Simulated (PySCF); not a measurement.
Compound: C4H11N.
Z-matrix (Å and degrees, PBE0-D3(BJ)/def2-SVP geometry), rows numbered from 1:
```
C 
C   1  1.5343
C   2  1.5275  1  109.77
C   2  1.5275  1  109.72  3   120.79
N   2  1.4619  1  112.41  3  -119.61
H   1  1.1020  2  112.02  3   -60.11
H   1  1.1023  2  110.65  3   179.62
H   1  1.1023  2  110.67  3    60.13
H   3  1.0998  2  110.19  1  -178.93
H   3  1.1006  2  111.28  1    60.24
H   3  1.1025  2  110.81  1   -59.54
H   4  1.0998  2  110.24  1   179.97
H   4  1.1026  2  110.80  1    60.56
H   4  1.1006  2  111.24  1   -59.18
H   5  1.0196  2  109.69  1   -58.06
H   5  1.0196  2  109.70  1    57.86
```

Computed at PBE0/pcSseg-1 (PySCF, non-relativistic), with Q(14N) = 0.02044 b: N5, 14N (I = 1): χzz = -5.403 MHz, η = 0.104.

Find the zero-field quadrupole resonance frequencies of 14N at N5.

From ν± = (3/4)|χ|(1 ± η/3) and ν0 = |χ|η/2: ν+ 4.193 MHz, ν− 3.912 MHz, ν0 0.281 MHz (primary amine nitrogen).

In a crystal, neighbours and librations shift these lines. Geometry: PBE0-D3(BJ)/def2-SVP; no solvent, vibrations or thermal averaging. A larger basis could move these couplings by a tenth or more.

Run time: the PBE0/pcSseg-1 NMR shielding run behind this (16 atoms in its input) took 9.6 s on one thread (processor not recorded).
